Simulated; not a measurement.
Program: an electronic-structure code.

Input file:

```yaml
crystal:
  periodic: [false, false, false]
  atoms:
    - { symbol: B, position_ang: [-0.078769, -0.180705, 0.902656] }
    - { symbol: F, position_ang: [-0.381847, -1.507727, 0.702218] }
    - { symbol: H, position_ang: [0.917124, 0.257369, 0.192866] }
    - { symbol: H, position_ang: [-0.651558, 0.636458, 0.073788] }
    - { symbol: O, position_ang: [-0.051463, 0.343029, 2.193773] }
    - { symbol: H, position_ang: [-0.267889, -0.349523, 2.851799] }
magnetization:
  spin_polarized: true
  initial_magnetization: 1
basis:
  gaussian: { orbitals: cc-pVDZ }
hamiltonian:
  xc: pbe
  dispersion: d4
neb:
  order_check: false
  images: 7
  f_tol: 0.05
  max_iterations: 8
  final_atoms:
    - { symbol: B, position_ang: [-0.07799887, -0.18096247, 0.90290904] }
    - { symbol: F, position_ang: [-0.38106768, -1.50758936, 0.70254667] }
    - { symbol: H, position_ang: [-0.6508319, 0.63539948, 0.07263194] }
    - { symbol: H, position_ang: [0.91599337, 0.25838873, 0.19393552] }
    - { symbol: O, position_ang: [-0.05185583, 0.34298838, 2.19406096] }
    - { symbol: H, position_ang: [-0.26864109, -0.34932376, 2.85101587] }
  initial_path:
    images:
      - { positions_ang: [[-0.078769, -0.180705, 0.902656], [-0.381847, -1.507727, 0.702218], [0.917124, 0.257369, 0.192866], [-0.651558, 0.636458, 0.073788], [-0.051463, 0.343029, 2.193773], [-0.267889, -0.349523, 2.851799]] }
      - { positions_ang: [[-0.04625649, -0.11321658, 0.68171699], [-0.27998106, -1.1485355, 0.92178686], [0.9513889, 0.16187458, -0.00154078], [-0.72171075, 0.5834782, -0.08492578], [-0.03844567, 0.20049953, 2.42090503], [-0.37939694, -0.48519923, 2.97915768]] }
      - { positions_ang: [[-0.01374398, -0.04572817, 0.46077798], [-0.17811513, -0.78934399, 1.14135573], [0.98565381, 0.06638016, -0.19594756], [-0.79186349, 0.53049839, -0.24363957], [-0.02542834, 0.05797007, 2.64803706], [-0.49090487, -0.62087546, 3.10651636]] }
      - { positions_ang: [[0.01876853, 0.02176025, 0.23983897], [-0.07624919, -0.43015249, 1.36092459], [1.01991871, -0.02911426, -0.39035434], [-0.86201624, 0.47751859, -0.40235335], [-0.01241101, -0.0845594, 2.87516909], [-0.60241281, -0.75655169, 3.23387504]] }
      - { positions_ang: [[0.05128104, 0.08924866, 0.01889997], [0.02561675, -0.07096099, 1.58049345], [1.05418362, -0.12460868, -0.58476112], [-0.93216898, 0.42453879, -0.56106713], [0.00060632, -0.22708886, 3.10230111], [-0.71392074, -0.89222792, 3.36123372]] }
      - { positions_ang: [[0.01896106, 0.02169588, 0.23990224], [-0.07605436, -0.43011808, 1.36100676], [0.62792974, 0.06539336, -0.42041286], [-0.47012839, 0.38300127, -0.37231647], [-0.01250922, -0.08456955, 2.87524108], [-0.60260083, -0.75650188, 3.23367926]] }
      - { positions_ang: [[-0.01335891, -0.0458569, 0.4609045], [-0.17772547, -0.78927517, 1.14152006], [0.20167586, 0.2553954, -0.25606459], [-0.00808781, 0.34146376, -0.1835658], [-0.02562476, 0.05794976, 2.64818104], [-0.49128092, -0.62077584, 3.10612479]] }
      - { positions_ang: [[-0.04567889, -0.11340968, 0.68190677], [-0.27939657, -1.14843226, 0.92203336], [-0.22457802, 0.44539744, -0.09171633], [0.45395278, 0.29992625, 0.00518486], [-0.03874029, 0.20046907, 2.421121], [-0.37996101, -0.4850498, 2.97857033]] }
      - { positions_ang: [[-0.07799887, -0.18096247, 0.90290904], [-0.38106768, -1.50758936, 0.70254667], [-0.6508319, 0.63539948, 0.07263194], [0.91599337, 0.25838873, 0.19393552], [-0.05185583, 0.34298838, 2.19406096], [-0.26864109, -0.34932376, 2.85101587]] }
  spring: -5.0
```

Command:

```bash
$ dft run input.yaml --threads 1 --pin off --max-ram 2048MiB --backend cpu --events-out ev --progress --plain --runs-dir out
```

Task: What happens when this is run?

Result: The program refused the input.

```
Error: invalid value for `neb.spring`: must be finite and > 0; got -5 eV/Å²
```

Time and hardware: the PBE-D4/cc-pVDZ path search behind this (6 atoms in its input) lasted 0.02 s of wall time on one thread of Intel Xeon 6975P-C (Granite Rapids). The host was shared with other jobs. The program was a development build.
